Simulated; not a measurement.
Input for the program: R-B3LYP/def2-TZVPPD on CH6O2 (a complex). Files ending in .json are basis or fitting sets from the Basis Set Exchange.

Input:
```yaml
crystal:
  periodic: [false, false, false]
  atoms:
    - {symbol: O, position_ang: [0.14487543, -0.00836163, -0.15266882]}
    - {symbol: H, position_ang: [-0.32316554, -0.70630735, -0.62397733]}
    - {symbol: H, position_ang: [-0.14574739, 0.81884071, -0.55223325]}
    - {symbol: C, position_ang: [0.64970525, -0.25062812, 3.43851177]}
    - {symbol: O, position_ang: [-0.51654418, -0.06248173, 2.66025389]}
    - {symbol: H, position_ang: [1.15170985, -1.20006196, 3.21446242]}
    - {symbol: H, position_ang: [0.34595890, -0.26628099, 4.48563863]}
    - {symbol: H, position_ang: [1.37517157, 0.56155432, 3.30555240]}
    - {symbol: H, position_ang: [-0.26326084, -0.04800579, 1.72472947]}
basis:
  gaussian:
    orbitals: def2-TZVPPD.json
hamiltonian:
  xc: {name: B3LYP}
scf: {lower_state_search: off}
```

The log:

```
WARN dft: RAYON_NUM_THREADS=1 ignored (pool sized by the plan → 1); use --threads N
Functional definition: B3LYP
these checks for a lower state are left out or cut short: stability, starts, cluster_reference, orbital_swaps, neighbouring_geometries, increment
integrals: 0.09 GiB planned
896 factors; their error is unknown
mean field: 0.94 GiB planned
mean field evaluation 1: about -5221.9835 eV, gradient 7.4e1 eV
mean field evaluation 2: about -5205.8729 eV, gradient 1.2e2 eV
mean field evaluation 4: about -5231.5181 eV, gradient 5.6e0 eV
mean field evaluation 8: about -5231.5749 eV, gradient 5.3e-1 eV
mean field evaluation 16: about -5231.5751 eV, gradient 2.2e-6 eV
mean field -5231.57514878 eV, -192.2568406288 hartree, gradient 3.4e-6 eV, S^2 0.000000; 0 other end points of the search recorded, 0 dependent functions left out
reference -5231.57543138 eV, -192.2568510139 hartree; 14, 14 occupied and 205, 205 virtual orbitals, 896 factors
Total energy: -5231.57543138 eV, -192.2568510139 hartree
Checks for a lower state left out: stability, starts, cluster_reference, orbital_swaps, neighbouring_geometries, increment
```

The calculation finished and met its thresholds.

Cost: around 4 core-seconds (rough).
